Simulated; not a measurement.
Job for the program: R-revPBE/def2-TZVPPD on C2H6 (SMILES CC). Files ending in .json are basis or fitting sets from the Basis Set Exchange.

Input:
```yaml
crystal:
  periodic: [false, false, false]
  atoms:
    - {symbol: C, position_ang: [0.57051507, 0.48144020, 3.48761754]}
    - {symbol: C, position_ang: [-0.37712117, -0.66715077, 3.82037198]}
    - {symbol: H, position_ang: [1.02002331, 0.89992909, 4.39016119]}
    - {symbol: H, position_ang: [0.04839038, 1.29192689, 2.97539973]}
    - {symbol: H, position_ang: [1.38415969, 0.15051575, 2.83923572]}
    - {symbol: H, position_ang: [0.14573466, -1.47621712, 4.33399653]}
    - {symbol: H, position_ang: [-0.82603918, -1.08603623, 2.91806380]}
    - {symbol: H, position_ang: [-1.19013420, -0.33517619, 4.46892339]}
basis:
  gaussian:
    orbitals: def2-TZVPPD.json
hamiltonian:
  xc: {name: revPBE}
scf: {lower_state_search: off}
```

Program output:

```
WARN dft: RAYON_NUM_THREADS=1 ignored (pool sized by the plan → 1); use --threads N
Functional definition: revPBE
these checks for a lower state are left out or cut short: stability, starts, cluster_reference, orbital_swaps, neighbouring_geometries, increment
integrals: 0.04 GiB planned
702 factors; their error is unknown
mean field: 0.56 GiB planned
mean field evaluation 1: about -2161.9539 eV, gradient 6.6e1 eV
mean field evaluation 2: about -2143.4389 eV, gradient 1.0e2 eV
mean field evaluation 4: about -2172.3395 eV, gradient 2.0e0 eV
mean field evaluation 8: about -2172.3445 eV, gradient 1.7e-2 eV
mean field evaluation 16: about -2172.3126 eV, gradient 1.2e-2 eV
mean field -2172.31257595 eV, -79.8310147199 hartree, gradient 1.6e-6 eV, S^2 0.000000; 0 other end points of the search recorded, 0 dependent functions left out
reference -2172.31262548 eV, -79.8310165402 hartree; 9, 9 occupied and 167, 167 virtual orbitals, 702 factors
Total energy: -2172.31262548 eV, -79.8310165402 hartree
Checks for a lower state left out: stability, starts, cluster_reference, orbital_swaps, neighbouring_geometries, increment
```

The calculation finished and met its thresholds.

Cost: around 1.9 core-seconds (rough).
